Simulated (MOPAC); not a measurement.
**C4H7 (SMILES [CH2]/C=C/C): PM6-ORG (COSMO hexane)**

Aim: the vertical electron affinity of C4H7 at PM6-ORG (COSMO hexane), from 2 runs. 

Program for the calculation: MOPAC 23.2.5.

13 further runs of the same task are left out: 4 that didn't finish, 9 set aside as unsound or not needed.

## Step 1: The system as given

The species is C4H7 (11 atoms), meant as a doublet with charge 0. SMILES: `[CH2]/C=C/C`. Geometry: relaxed at GFN2-xTB.

Bond lengths: C1–C2 1.369 Å, C2–C3 1.377 Å, C3–C4 1.482 Å, C1–H5 1.076 Å, C1–H6 1.074 Å, C2–H7 1.084 Å, C3–H8 1.081 Å, C4–H9 1.093 Å, C4–H10 1.092 Å, C4–H11 1.088 Å. Some angles: C1–C2–C3 124.6°, C2–C3–C4 124.1°, C1–C2–H7 118.0°, C3–C2–H7 117.3°, C2–C1–H5 121.0°, C2–C1–H6 121.7°, C2–C3–H8 119.1°, C4–C3–H8 116.9°, C3–C4–H9 110.6°, C3–C4–H10 110.6°.

## Step 2: The energy at PM6-ORG (COSMO hexane)

Input file calc.mop:

```
PM6-ORG PL EPS=1.88 OPEN(1,1) DISP 1SCF DOUBLET RHF AUX(PRECISION=6) T=10M THREADS=1
energy of C4H7

C
C 1 r2
C 2 r3 1 a3
C 3 r4 2 a4 1 d4
H 1 r5 2 a5 3 d5
H 1 r6 5 a6 2 d6
H 2 r7 1 a7 6 d7
H 3 r8 2 a8 7 d8
H 4 r9 3 a9 8 d9
H 4 r10 9 a10 3 d10
H 4 r11 10 a11 9 d11

r2 1.369338
r3 1.377258
a3 124.639150
r4 1.482305
a4 124.055520
d4 -179.885540
r5 1.075900
a5 120.991600
d5 0.035720
r6 1.074178
a6 117.357920
d6 -179.862280
r7 1.084282
a7 118.017530
d7 0.007280
r8 1.080820
a8 119.056900
d8 179.886790
r9 1.092632
a9 110.610600
d9 -59.558020
r10 1.092339
a10 106.754920
d10 -120.375070
r11 1.087779
a11 108.745830
d11 117.184680
```

Started as:

```
$ mopac calc.mop
```

calc.out:

```text
MOPAC v23.2.5
PM6-ORG CALCULATION RESULTS
[...]
           Empirical Formula: C4 H7  =    11 atoms
      MOLECULAR POINT GROUP   :   Cs
[...]
     SCF FIELD WAS ACHIEVED
[...]
                              SUM =         26.68363 KCAL/MOL = FINAL HEAT OF FORMATION
          VAN DER WAALS AREA      =        109.28 SQUARE ANGSTROMS
          TOTAL ENERGY            =       -581.41675 EV
          ELECTRONIC ENERGY       =      -1550.10401 EV
          CORE-CORE REPULSION     =        968.68726 EV
          DIELECTRIC ENERGY       =         -0.00568 EV
          COSMO AREA              =        109.28 SQUARE ANGSTROMS
          COSMO VOLUME            =         91.84 CUBIC ANGSTROMS
          IONIZATION POTENTIAL    =          8.128989 EV          STATE:   1 DOUBLET A"
          HOMO (SOMO) LUMO (EV)   =      -11.148 ( -4.020)  2.273
          NO. OF FILLED LEVELS    =         11
[...]
                             CARTESIAN COORDINATES
   1    C        0.000000000     0.000000000     0.000000000
   2    C        1.369338000     0.000000000     0.000000000
   3    C        2.152179791     1.133136500     0.000000000
   4    C        3.634405874     1.118039003    -0.002453344
   5    H       -0.553994253     0.922307349    -0.000574996
   6    H       -0.563657622    -0.914409914    -0.001723108
   7    H        1.878670453    -0.957206457    -0.001925377
   8    H        1.673232789     2.102043947     0.000021904
   9    H        4.022818386     1.631555112    -0.885222631
  10    H        4.025476919     1.649116330     0.868307703
  11    H        4.018205714     0.100264905     0.007381422
           Empirical Formula: C4 H7  =    11 atoms
[...]
              NET ATOMIC CHARGES AND DIPOLE CONTRIBUTIONS
  ATOM NO.   TYPE          CHARGE      No. of ELECS.   s-Pop       p-Pop
    1          C          -0.127840        4.1278     1.03332     3.09452
    2          C          -0.078316        4.0783     1.02255     3.05576
    3          C          -0.059171        4.0592     1.04278     3.01639
    4          C          -0.154699        4.1547     0.97223     3.18247
    5          H           0.055881        0.9441     0.94412
    6          H           0.056758        0.9432     0.94324
    7          H           0.061111        0.9389     0.93889
    8          H           0.056251        0.9437     0.94375
    9          H           0.065651        0.9343     0.93435
   10          H           0.065355        0.9346     0.93465
   11          H           0.059020        0.9410     0.94098
 DIPOLE           X         Y         Z       TOTAL
 POINT-CHG.     0.545     0.193    -0.004     0.578
 HYBRID         0.061     0.016    -0.002     0.063
 SUM            0.607     0.209    -0.005     0.642
[...]
 * JOB ENDED NORMALLY *
[...]
```

Run time: 0.08 s. Hardware: 1 thread of Arm Neoverse N1, shared host.

## Step 3: The singlet anion, same level

Input file run.mop:

```
PM6-ORG CHARGE=-1 DISP 1SCF EPS=1.88 PL THREADS=1 AUX(PRECISION=6)
C4H7 energy

C
C 1 r2
C 2 r3 1 a3
C 3 r4 2 a4 1 d4
H 1 r5 2 a5 3 d5
H 1 r6 5 a6 2 d6
H 2 r7 1 a7 6 d7
H 3 r8 2 a8 7 d8
H 4 r9 3 a9 8 d9
H 4 r10 9 a10 3 d10
H 4 r11 10 a11 9 d11

r2 1.369338
r3 1.377258
a3 124.639150
r4 1.482305
a4 124.055520
d4 -179.885540
r5 1.075900
a5 120.991600
d5 0.035720
r6 1.074178
a6 117.357920
d6 -179.862280
r7 1.084282
a7 118.017530
d7 0.007280
r8 1.080820
a8 119.056900
d8 179.886790
r9 1.092632
a9 110.610600
d9 -59.558020
r10 1.092339
a10 106.754920
d10 -120.375070
r11 1.087779
a11 108.745830
d11 117.184680
```

Started as:

```
$ mopac run.mop
```

run.out:

```text
MOPAC v23.2.5
PM6-ORG CALCULATION RESULTS
[...]
           Empirical Formula: C4 H7  =    11 atoms
      MOLECULAR POINT GROUP   :   Cs
[...]
     SCF FIELD WAS ACHIEVED
[...]
                              SUM =         -0.49387 KCAL/MOL = FINAL HEAT OF FORMATION
          VAN DER WAALS AREA      =        109.28 SQUARE ANGSTROMS
          TOTAL ENERGY            =       -582.59528 EV
          ELECTRONIC ENERGY       =      -1551.28254 EV
          CORE-CORE REPULSION     =        968.68726 EV
          DIELECTRIC ENERGY       =         -1.03581 EV
          COSMO AREA              =        109.28 SQUARE ANGSTROMS
          COSMO VOLUME            =         91.84 CUBIC ANGSTROMS
          IONIZATION POTENTIAL    =          2.442829 EV
          HOMO LUMO ENERGIES (EV) =         -2.443  6.892
          NO. OF FILLED LEVELS    =         12
[...]
                             CARTESIAN COORDINATES
   1    C        0.000000000     0.000000000     0.000000000
   2    C        1.369338000     0.000000000     0.000000000
   3    C        2.152179791     1.133136500     0.000000000
   4    C        3.634405874     1.118039003    -0.002453344
   5    H       -0.553994253     0.922307349    -0.000574996
   6    H       -0.563657622    -0.914409914    -0.001723108
   7    H        1.878670453    -0.957206457    -0.001925377
   8    H        1.673232789     2.102043947     0.000021904
   9    H        4.022818386     1.631555112    -0.885222631
  10    H        4.025476919     1.649116330     0.868307703
  11    H        4.018205714     0.100264905     0.007381422
           Empirical Formula: C4 H7  =    11 atoms
[...]
              NET ATOMIC CHARGES AND DIPOLE CONTRIBUTIONS
  ATOM NO.   TYPE          CHARGE      No. of ELECS.   s-Pop       p-Pop
    1          C          -0.605145        4.6051     0.98471     3.62044
    2          C           0.133538        3.8665     1.00675     2.85971
    3          C          -0.541496        4.5415     0.98587     3.55563
    4          C          -0.064219        4.0642     0.95975     3.10447
    5          H           0.035362        0.9646     0.96464
    6          H           0.021235        0.9788     0.97876
    7          H          -0.019103        1.0191     1.01910
    8          H           0.037528        0.9625     0.96247
    9          H          -0.003683        1.0037     1.00368
   10          H          -0.003671        1.0037     1.00367
   11          H           0.009654        0.9903     0.99035
 DIPOLE           X         Y         Z       TOTAL
 POINT-CHG.     2.948    -0.060    -0.002     2.949
 HYBRID         0.210    -0.015    -0.004     0.211
 SUM            3.158    -0.075    -0.007     3.159
[...]
 * JOB ENDED NORMALLY *
[...]
```

Run time: 0.08 s. Hardware: 1 thread of Arm Neoverse N1, shared host.

## Step 4: Summary of results

At PM6-ORG (COSMO hexane):

```
                                         quantity          value
                       doublet C4H7: total energy   -21.36667 Eh
                      doublet C4H7: dipole moment         0.64 D
                  doublet C4H7: dispersion energy  -65.75 kJ/mol
                  doublet C4H7: heat of formation  26.7 kcal/mol
                      singlet anion: total energy   -21.40998 Eh
                       singlet anion: HOMO energy       -2.44 eV
                       singlet anion: LUMO energy        6.89 eV
                     singlet anion: HOMO–LUMO gap        9.34 eV
                 singlet anion: dispersion energy  -65.75 kJ/mol
                 singlet anion: heat of formation  -0.5 kcal/mol
vertical electron affinity (to the singlet anion)       1.179 eV
```

At fixed nuclei the extra electron is bound by 1.18 eV (27 kcal/mol). A minimal valence basis can't be trusted even for the sign of an electron affinity.
